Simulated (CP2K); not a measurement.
# HNO3 (peroxynitrous acid), step by step

We compute a single-point energy (RPA@PBE/cc-pVDZ), then a single-point energy, then a single-point energy, then a single-point energy, then the energy of HNO3 (peroxynitrous acid). The setting varied is the starting guess. 

The calculation is run with CP2K 2026.2.

## (1) The molecule

HNO3: 5 atoms, total charge 0, spin state singlet. SMILES: `O=NOO`. The shape is that of a GFN2-xTB optimisation. This is one conformer, not always the lowest.

Bond lengths: O1–N2 1.201 Å, N2–O3 1.273 Å, O3–O4 1.436 Å, O4–H5 0.984 Å. Angles: O1–N2–O3 119.9°, N2–O3–O4 119.3°, O3–O4–H5 102.4°.

## (2) The energy at RPA@PBE/cc-pVDZ (density fitting, minimax 1, quadrature points 10) (run 1)

Contents of mol.inp:

```
&force_eval
    method QUICKSTEP
    &dft
        basis_set_file_name ./cc_pvdz.basis
        potential_file_name POTENTIAL
        auto_basis RI_AUX MEDIUM
        sort_basis EXP
        charge 0
        multiplicity 1
        &qs
            method GAPW
            eps_default 1.0E-10
        &end qs
        &mgrid
            cutoff 280
            rel_cutoff 50
            ngrids 4
        &end mgrid
        &poisson
            periodic NONE
            poisson_solver MULTIPOLE
        &end poisson
        &scf
            scf_guess ATOMIC
            eps_scf 1.0E-06
            max_scf 50
            &ot ON
                minimizer DIIS
                preconditioner FULL_ALL
            &end ot
            &outer_scf
                eps_scf 1.0E-06
                max_scf 10
            &end outer_scf
        &end scf
        &xc
            &xc_functional PBE
            &end xc_functional
            &wf_correlation
                &ri_rpa
                    quadrature_points 10
                    minimax_quadrature T
                    &hf
                        fraction 1
                        &screening
                            eps_schwarz 1.0E-09
                            screen_on_initial_p F
                        &end screening
                        &interaction_potential
                            potential_type COULOMB
                        &end interaction_potential
                        &memory
                            max_memory 1050
                        &end memory
                    &end hf
                &end ri_rpa
                memory 900
                &integrals
                    eri_method OS
                &end integrals
                &low_scaling
                &end low_scaling
            &end wf_correlation
        &end xc
        &print
            &moments
                periodic F
                reference COM
                max_moment 1
            &end moments
            &mo_cubes
                nlumo 1
                nhomo -1
                write_cube F
            &end mo_cubes
            &hirshfeld OFF
            &end hirshfeld
        &end print
    &end dft
    &subsys
        &cell
            abc [angstrom] 9 8.8 8.8
            periodic NONE
        &end cell
        &coord
            O      0.065910    -0.913420     1.047340
            N     -0.887330    -0.616080     0.379900
            O     -0.768700     0.249290    -0.545570
            O      0.510450     0.860430    -0.776300
            H      1.079670     0.419780    -0.105350
        &end coord
        &topology
            &center_coordinates
            &end center_coordinates
        &end topology
        &kind O
            basis_set cc-pVDZ
            potential ALL
        &end kind
        &kind N
            basis_set cc-pVDZ
            potential ALL
        &end kind
        &kind H
            basis_set cc-pVDZ
            potential ALL
        &end kind
    &end subsys
&end force_eval

&global
    project_name mol
    run_type ENERGY
    print_level MEDIUM
&end global
```

Started as:

```bash
$ OMP_NUM_THREADS=1 cp2k.psmp -i mol.inp -o mol.out
```

The program printed, shortened:

```text
CP2K| version string:                                       CP2K version 2026.2
[...]
 GLOBAL| Method name                                                        CP2K
[...]
 GLOBAL| Run type                                                         ENERGY
[...]
 DFT| Spin restricted Kohn-Sham (RKS) calculation                            RKS
 DFT| Multiplicity                                                             1
[...]
 DFT| Charge                                                                   0
[...]
 FUNCTIONAL| PBE:
 QS| Method:                                                                GAPW
[...]
 QS| Density cutoff [a.u.]:                                                140.0
[...]
 QS| Relative density cutoff [a.u.]:                                        25.0
[...]
                             - Atoms:                                          5
[...]
                             - Spherical basis functions:                     61
[...]
 Number of electrons:                                                         32
[...]
     1 OT DIIS     0.15E+00    0.5     0.36955846      -268.4122158711 -2.68E+02
[...]
    32 OT DIIS     0.15E+00    0.4     0.00000095      -280.5962244787 -8.93E-10
  *** SCF run converged in    32 steps ***
[...]
  Overlap energy of the core charge distribution:               0.00000008997882
  Self energy of the core charge distribution:               -267.94041138565962
  Core Hamiltonian energy:                                    -26.34680068743913
  Hartree energy:                                              80.32185713964370
  Exchange-correlation energy:                                -13.90200661874636
[...]
                     Mulliken Population Analysis
 #  Atom  Element  Kind  Atomic population                           Net charge
       1     O        1          8.203377                             -0.203377
       2     N        2          6.838619                              0.161381
       3     O        1          8.000704                             -0.000704
       4     O        1          8.124678                             -0.124678
       5     H        3          0.832622                              0.167378
 # Total charge                             32.000000                  0.000000
[...]
  Dipole moment [Debye]
    X=  0.8178678E+00 Y=  0.1601726E+00 Z=  0.7375332E-01  Total=      0.8366616
[...]
 HOMO - LUMO gap [eV] :    3.747374
[...]
 ENERGY| Total FORCE_EVAL ( QS ) energy [hartree]           -280.444679475638793
[...]
```

Run time: 22 s. Hardware: 1 thread of Intel Xeon Platinum 8488C (Sapphire Rapids), shared host; peak memory 0.55 GiB.

## (3) A single-point energy at RPA@PBE/cc-pVDZ (density fitting, minimax 1, quadrature points 10) (run 2)

Contents of molecule.inp:

```
&GLOBAL
   PROJECT molecule
   RUN_TYPE ENERGY
   PRINT_LEVEL MEDIUM
&END GLOBAL

&FORCE_EVAL
   METHOD QS
   &DFT
      BASIS_SET_FILE_NAME ./cc_pvdz.basis
      POTENTIAL_FILE_NAME POTENTIAL
      AUTO_BASIS RI_AUX MEDIUM
      SORT_BASIS EXP
      &QS
         METHOD GAPW
         EPS_DEFAULT 1.0E-10
      &END QS
      &MGRID
         CUTOFF 280
         REL_CUTOFF 50
         NGRIDS 4
      &END MGRID
      &POISSON
         PERIODIC NONE
         POISSON_SOLVER MULTIPOLE
      &END POISSON
      &SCF
         SCF_GUESS CORE
         EPS_SCF 1.0E-06
         MAX_SCF 50
         &OT
            MINIMIZER DIIS
            PRECONDITIONER FULL_ALL
         &END OT
         &OUTER_SCF
            EPS_SCF 1.0E-06
            MAX_SCF 10
         &END OUTER_SCF
      &END SCF
      &XC
         &XC_FUNCTIONAL PBE
         &END XC_FUNCTIONAL
         &WF_CORRELATION
            &RI_RPA
               QUADRATURE_POINTS 10
               MINIMAX_QUADRATURE T
               &HF
                  FRACTION 1
                  &SCREENING
                     EPS_SCHWARZ 1.0E-09
                  &END SCREENING
                  &MEMORY
                     MAX_MEMORY 1050
                  &END MEMORY
               &END HF
            &END RI_RPA
            MEMORY 900
            &INTEGRALS
               ERI_METHOD OS
            &END INTEGRALS
            &LOW_SCALING
            &END LOW_SCALING
         &END WF_CORRELATION
      &END XC
      &PRINT
         &MOMENTS
            PERIODIC F
            REFERENCE COM
            MAX_MOMENT 1
         &END MOMENTS
         &MO_CUBES
            NLUMO 1
            NHOMO -1
            WRITE_CUBE F
         &END MO_CUBES
         &HIRSHFELD OFF
         &END HIRSHFELD
      &END PRINT
   &END DFT
   &SUBSYS
      &CELL
         ABC 9 8.8 8.8
         PERIODIC NONE
      &END CELL
      &COORD
         O      0.065910    -0.913420     1.047340
         N     -0.887330    -0.616080     0.379900
         O     -0.768700     0.249290    -0.545570
         O      0.510450     0.860430    -0.776300
         H      1.079670     0.419780    -0.105350
      &END COORD
      &TOPOLOGY
         &CENTER_COORDINATES
         &END CENTER_COORDINATES
      &END TOPOLOGY
      &KIND O
         BASIS_SET cc-pVDZ
         POTENTIAL ALL
      &END KIND
      &KIND N
         BASIS_SET cc-pVDZ
         POTENTIAL ALL
      &END KIND
      &KIND H
         BASIS_SET cc-pVDZ
         POTENTIAL ALL
      &END KIND
   &END SUBSYS
&END FORCE_EVAL
```

Started as:

```bash
$ OMP_NUM_THREADS=1 cp2k.psmp -i molecule.inp > molecule.out 2>&1
```

The program printed, shortened:

```text
CP2K| version string:                                       CP2K version 2026.2
[...]
 GLOBAL| Method name                                                        CP2K
[...]
 GLOBAL| Run type                                                         ENERGY
[...]
 DFT| Spin restricted Kohn-Sham (RKS) calculation                            RKS
 DFT| Multiplicity                                                             1
[...]
 DFT| Charge                                                                   0
[...]
 FUNCTIONAL| PBE:
 QS| Method:                                                                GAPW
[...]
 QS| Density cutoff [a.u.]:                                                140.0
[...]
 QS| Relative density cutoff [a.u.]:                                        25.0
[...]
                             - Atoms:                                          5
[...]
                             - Spherical basis functions:                     61
[...]
 Number of electrons:                                                         32
[...]
     1 OT DIIS     0.15E+00    0.5     0.80677493      -253.3221782242 -2.53E+02
[...]
    10 OT DIIS     0.15E+00    0.4     0.00000038      -280.5962244793 -4.57E-10
  *** SCF run converged in    10 steps ***
[...]
  Overlap energy of the core charge distribution:               0.00000008997882
  Self energy of the core charge distribution:               -267.94041138565962
  Core Hamiltonian energy:                                    -26.34680376205417
  Hartree energy:                                              80.32186024643197
  Exchange-correlation energy:                                -13.90200642928243
[...]
                     Mulliken Population Analysis
 #  Atom  Element  Kind  Atomic population                           Net charge
       1     O        1          8.203380                             -0.203380
       2     N        2          6.838618                              0.161382
       3     O        1          8.000704                             -0.000704
       4     O        1          8.124677                             -0.124677
       5     H        3          0.832621                              0.167379
 # Total charge                             32.000000                  0.000000
[...]
 HOMO - LUMO gap [eV] :    3.747374
[...]
 ENERGY| Total FORCE_EVAL ( QS ) energy [hartree]           -280.444679313405459
[...]
```

Run time: 35 s. Hardware: 1 thread of Intel Xeon Platinum 8488C (Sapphire Rapids), shared host; peak memory 0.55 GiB.

Run 3 isn't shown in full; the table further down has it.

## (4) A single-point energy at RPA@PBE/cc-pVDZ (density fitting, minimax 1, quadrature points 10) (run 4)

Contents of mol.inp:

```
&GLOBAL
  PROJECT_NAME mol
  RUN_TYPE ENERGY
  PRINT_LEVEL MEDIUM
&END GLOBAL

&FORCE_EVAL
  METHOD QS
  &DFT
    BASIS_SET_FILE_NAME ./cc_pvdz.basis
    POTENTIAL_FILE_NAME POTENTIAL
    AUTO_BASIS RI_AUX MEDIUM
    SORT_BASIS EXP
    &QS
      METHOD GAPW
      EPS_DEFAULT 1.0E-10
    &END QS
    &MGRID
      CUTOFF 280
      REL_CUTOFF 50
      NGRIDS 4
    &END MGRID
    # no periodic images
    &POISSON
      PERIODIC NONE
      POISSON_SOLVER MULTIPOLE
    &END POISSON
    &SCF
      SCF_GUESS MOPAC
      EPS_SCF 1.0E-06
      MAX_SCF 50
      &OT
        MINIMIZER DIIS
        PRECONDITIONER FULL_ALL
      &END OT
      &OUTER_SCF
        EPS_SCF 1.0E-06
        MAX_SCF 10
      &END OUTER_SCF
    &END SCF
    &XC
      &XC_FUNCTIONAL PBE
      &END XC_FUNCTIONAL
      &WF_CORRELATION
        &RI_RPA
          QUADRATURE_POINTS 10
          MINIMAX_QUADRATURE T
          &HF
            FRACTION 1
            &SCREENING
              EPS_SCHWARZ 1.0E-09
            &END SCREENING
            &MEMORY
              MAX_MEMORY 1050
            &END MEMORY
          &END HF
        &END RI_RPA
        MEMORY 900
        &INTEGRALS
          ERI_METHOD OS
        &END INTEGRALS
        &LOW_SCALING
        &END LOW_SCALING
      &END WF_CORRELATION
    &END XC
    &PRINT
      &MOMENTS
        PERIODIC F
        REFERENCE COM
        MAX_MOMENT 1
      &END MOMENTS
      &MO_CUBES
        NLUMO 1
        NHOMO -1
        WRITE_CUBE F
      &END MO_CUBES
      &HIRSHFELD OFF
      &END HIRSHFELD
    &END PRINT
  &END DFT
  &SUBSYS
    # vacuum box
    &CELL
      ABC 9 8.8 8.8
      PERIODIC NONE
    &END CELL
    &COORD
      O      0.065910    -0.913420     1.047340
      N     -0.887330    -0.616080     0.379900
      O     -0.768700     0.249290    -0.545570
      O      0.510450     0.860430    -0.776300
      H      1.079670     0.419780    -0.105350
    &END COORD
    &TOPOLOGY
      &CENTER_COORDINATES
      &END CENTER_COORDINATES
    &END TOPOLOGY
    &KIND O
      BASIS_SET cc-pVDZ
      POTENTIAL ALL
    &END KIND
    &KIND N
      BASIS_SET cc-pVDZ
      POTENTIAL ALL
    &END KIND
    &KIND H
      BASIS_SET cc-pVDZ
      POTENTIAL ALL
    &END KIND
  &END SUBSYS
&END FORCE_EVAL
```

Started as:

```bash
$ OMP_NUM_THREADS=1 cp2k.psmp -i mol.inp > mol.out 2>&1
```

The program printed, shortened:

```text
CP2K| version string:                                       CP2K version 2026.2
[...]
 GLOBAL| Method name                                                        CP2K
[...]
 GLOBAL| Run type                                                         ENERGY
[...]
 DFT| Spin restricted Kohn-Sham (RKS) calculation                            RKS
 DFT| Multiplicity                                                             1
[...]
 DFT| Charge                                                                   0
[...]
 FUNCTIONAL| PBE:
 QS| Method:                                                                GAPW
[...]
 QS| Density cutoff [a.u.]:                                                140.0
[...]
 QS| Relative density cutoff [a.u.]:                                        25.0
[...]
                             - Atoms:                                          5
[...]
                             - Spherical basis functions:                     61
[...]
 Number of electrons:                                                         32
[...]
     1 OT DIIS     0.15E+00    0.4     0.37351706      -268.2422517256 -2.68E+02
[...]
    36 OT DIIS     0.15E+00    0.4     0.00000094      -280.5962244783 -7.52E-10
  *** SCF run converged in    36 steps ***
[...]
  Overlap energy of the core charge distribution:               0.00000008997882
  Self energy of the core charge distribution:               -267.94041138565962
  Core Hamiltonian energy:                                    -26.34680083788126
  Hartree energy:                                              80.32185659659810
  Exchange-correlation energy:                                -13.90200666645976
[...]
                     Mulliken Population Analysis
 #  Atom  Element  Kind  Atomic population                           Net charge
       1     O        1          8.203379                             -0.203379
       2     N        2          6.838617                              0.161383
       3     O        1          8.000702                             -0.000702
       4     O        1          8.124680                             -0.124680
       5     H        3          0.832622                              0.167378
 # Total charge                             32.000000                 -0.000000
[...]
 HOMO - LUMO gap [eV] :    3.747372
[...]
 ENERGY| Total FORCE_EVAL ( QS ) energy [hartree]           -280.444681338771545
[...]
```

It took 23 s on 1 thread of Intel Xeon Platinum 8488C (Sapphire Rapids), shared host; peak memory 0.55 GiB.

[end of part 1 of 2]
